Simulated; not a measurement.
in.yaml

```yaml
crystal:
  periodic: [false, false, false]
  atoms:
    - {symbol: O, position_ang: [0.000000, -0.105000, 0.057448]}
    - {symbol: H, position_ang: [0.000000, 1.194335, -1.790473]}
    - {symbol: H, position_ang: [0.000000, 0.472371, 0.878588]}
basis:
  gaussian: {orbitals: "6-31G*"}
total_charge: 1
magnetization: {spin_polarized: false, initial_magnetization: 1}
correlation: {active_space: {window: {electrons: 5, orbitals: 4}, fixed_orbitals: true}}
scf: {lower_state_search: full}
```

```sh
$ dft run in.yaml --threads 1 --pin off --events-out ev --progress --plain --max-ram 2393MiB
```

**Question.** Roughly how long does this take on 1 thread of AMD EPYC 9B45, shared host, and how much host memory?

**Answer.** 0.09 s wall and 0.15 GiB.

```
191 factors; integrals over basis functions are off by at most 6.1e-4 eV
mean field evaluation 1: about -2048.3504 eV, gradient 4.5e1 eV
mean field evaluation 2: about -2048.3499 eV, gradient 4.5e1 eV
mean field evaluation 4: about -2051.7002 eV, gradient 1.5e1 eV
mean field evaluation 8: about -2052.5745 eV, gradient 1.1e-1 eV
mean field evaluation 16: about -2051.7892 eV, gradient 3.4e-1 eV
mean field evaluation 32: about -2051.8658 eV, gradient 9.1e-1 eV
mean field evaluation 64: about -2049.6170 eV, gradient 3.8e-1 eV
mean field evaluation 96: about -2052.5443 eV, gradient 2.6e0 eV
mean field evaluation 128: about -2052.5734 eV, gradient 1.1e-6 eV
mean field -2052.57343124 eV, -75.4306823139 hartree, gradient 2.2e-6 eV, S^2 0.750000; 13 other end points of the search recorded, 0 dependent functions left out
reference -2052.57343124 eV, -75.4306823139 hartree; 5, 4 occupied and 14, 15 virtual orbitals, 191 factors
state -2053.06516100 eV, -75.4487530491 hartree
Total energy: -2053.06516100 eV, -75.4487530491 hartree
```
